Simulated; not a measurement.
# C5H12S (ethyl isopropyl sulfide): HF/3-21G

Aim: the vertical singlet–triplet gap of C5H12S (ethyl isopropyl sulfide) at HF/3-21G, from 2 runs. 

The results are computed with an electronic-structure code.

43 further runs of the same task are left out: 43 set aside as unsound or not needed. Runs told in other sessions of the task aren't counted.

**1. The structure to begin with**

C5H12S: 18 atoms, total charge 0, spin state singlet. SMILES: `CCSC(C)C`. Geometry: relaxed at PBE0-D4/def2-TZVP. This is one conformer, not always the lowest.

Some bond lengths: C1–C2 1.517 Å, C2–S3 1.807 Å, S3–C4 1.819 Å, C4–C5 1.519 Å, C4–C6 1.519 Å, C1–H7 1.092 Å, C1–H8 1.092 Å, C1–H9 1.092 Å, C2–H10 1.092 Å, C2–H11 1.092 Å, C4–H12 1.095 Å, C5–H13 1.094 Å, C5–H14 1.091 Å, C5–H15 1.093 Å, C6–H16 1.093 Å, C6–H17 1.091 Å. Some angles: C1–C2–S3 108.8°, C2–S3–C4 103.0°, S3–C4–C5 112.8°, S3–C4–C6 112.8°, C5–C4–C6 112.2°, C1–C2–H10 110.2°, C1–C2–H11 110.2°, S3–C2–H10 109.7°, S3–C2–H11 109.7°, C2–C1–H7 110.3°.

**2. A single-point energy at HF/3-21G**

File in.yaml:

```yaml
crystal:
  periodic: [false, false, false]
  atoms:
    - {symbol: C, position_ang: [1.058780, -0.145940, 2.672110]}
    - {symbol: C, position_ang: [0.576140, 0.234310, 1.284950]}
    - {symbol: S, position_ang: [-0.101150, -1.235380, 0.481510]}
    - {symbol: C, position_ang: [-0.616320, -0.611270, -1.147910]}
    - {symbol: C, position_ang: [0.552210, -0.130210, -1.990990]}
    - {symbol: C, position_ang: [-1.725380, 0.422990, -1.059280]}
    - {symbol: H, position_ang: [1.473340, 0.726660, 3.182130]}
    - {symbol: H, position_ang: [0.239790, -0.537300, 3.279340]}
    - {symbol: H, position_ang: [1.836030, -0.911370, 2.621380]}
    - {symbol: H, position_ang: [-0.194700, 1.005430, 1.351850]}
    - {symbol: H, position_ang: [1.404510, 0.628980, 0.692210]}
    - {symbol: H, position_ang: [-1.023660, -1.520240, -1.603940]}
    - {symbol: H, position_ang: [0.213600, 0.116760, -3.001780]}
    - {symbol: H, position_ang: [1.328380, -0.893270, -2.062020]}
    - {symbol: H, position_ang: [0.999020, 0.773390, -1.568980]}
    - {symbol: H, position_ang: [-1.367150, 1.348910, -0.602590]}
    - {symbol: H, position_ang: [-2.563980, 0.053120, -0.467920]}
    - {symbol: H, position_ang: [-2.089490, 0.674430, -2.060050]}
basis:
  gaussian:
    orbitals: 3-21G.json
total_charge: 0
hamiltonian:
  xc: hf
accuracy: high
output: {orbitals: {seedname: orbitals}}
```

The basis set 3-21G is read from a file made from the Basis Set Exchange's data (not shown).

Launch:

```sh
$ dft run in.yaml --threads 1 --pin off --max-ram 3480MiB --events-out events.jsonl --progress --plain --runs-dir runs
```

The log of the run:

```text
Warning: RAYON_NUM_THREADS=1 ignored (pool sized by the plan → 1); use --threads N
Functional definition: HF
  name "HF"
  exchange = exact_x
  correlation = 0
2095 factors; integrals over basis functions are off by at most 1.7e-8 eV
mean field evaluation 1: about -16073.9999 eV, gradient 2.6e1 eV
mean field evaluation 2: about -16074.6716 eV, gradient 2.6e1 eV
mean field evaluation 4: about -16076.6115 eV, gradient 2.2e0 eV
mean field evaluation 8: about -16076.6227 eV, gradient 2.0e-4 eV
mean field -16076.62269221 eV, -590.8049868124 hartree, gradient 1.1e-8 eV, S^2 0.000000; 0 other end points of the search recorded, 0 dependent functions left out
reference -16076.62269221 eV, -590.8049868124 hartree; 29, 29 occupied and 53, 53 virtual orbitals, 2095 factors
Total energy: -16076.62269221 eV, -590.8049868124 hartree
```

It took 3.6 s on 1 thread of Intel Xeon Platinum 8259CL at 2.50GHz (Skylake/Cascade Lake), shared host; peak memory 0.27 GiB.

**3. The triplet at the same level**

Edit in.yaml of step 2 so:

```diff
@@ -22,7 +22,5 @@
 basis:
-  gaussian:
-    orbitals: 3-21G.json
-total_charge: 0
-hamiltonian:
-  xc: hf
+  gaussian: {orbitals: 3-21G.json}
+magnetization: {spin_polarized: true, initial_magnetization: 2}
+hamiltonian: {xc: hf}
 accuracy: high
```

The basis set 3-21G is read from a file made from the Basis Set Exchange's data (not shown).

Launch:

```sh
$ dft run in.yaml --threads 1 --pin off --max-ram 3480MiB --events-out events.jsonl --progress --plain --runs-dir runs
```

The log of the run:

```text
Warning: RAYON_NUM_THREADS=1 ignored (pool sized by the plan → 1); use --threads N
[... 4 set-up lines as earlier in the session ...]
2095 factors; integrals over basis functions are off by at most 1.7e-8 eV
mean field evaluation 1: about -16066.9234 eV, gradient 2.0e1 eV
mean field evaluation 2: about -16067.7644 eV, gradient 2.0e1 eV
mean field evaluation 4: about -16070.3903 eV, gradient 2.3e0 eV
mean field evaluation 8: about -16070.4583 eV, gradient 2.8e-1 eV
mean field evaluation 16: about -16070.4614 eV, gradient 6.5e-2 eV
mean field evaluation 32: about -16070.4791 eV, gradient 3.9e-6 eV
mean field evaluation 64: about -16070.1681 eV, gradient 1.0e0 eV
mean field evaluation 96: about -16069.5789 eV, gradient 2.3e0 eV
mean field evaluation 128: about -16070.4612 eV, gradient 7.4e-2 eV
mean field -16070.47906073 eV, -590.5792125198 hartree, gradient 2.5e-8 eV, S^2 2.017241; 2 other end points of the search recorded, 0 dependent functions left out
reference -16070.47906073 eV, -590.5792125198 hartree; 30, 28 occupied and 52, 54 virtual orbitals, 2095 factors
Total energy: -16070.47906073 eV, -590.5792125198 hartree
```

Wall time 22 s (1 thread of Intel Xeon Platinum 8259CL at 2.50GHz (Skylake/Cascade Lake), shared host); peak memory 0.39 GiB.

**4. Outcome**

Level: HF/3-21G.

```
                                        quantity          value
                           singlet: total energy  -590.80499 Eh
                            singlet: HOMO energy       -9.02 eV
                            singlet: LUMO energy        5.90 eV
                          singlet: HOMO–LUMO gap       14.92 eV
                           triplet: total energy  -590.57921 Eh
     triplet: HOMO energy (highest over α and β)       -2.52 eV
      triplet: LUMO energy (lowest over α and β)        0.44 eV
                                   triplet: ⟨S²⟩          2.017
vertical energy of the triplet above the singlet       6.144 eV
```

At this shape the triplet lies 6.14 eV (593 kJ/mol) above the singlet.
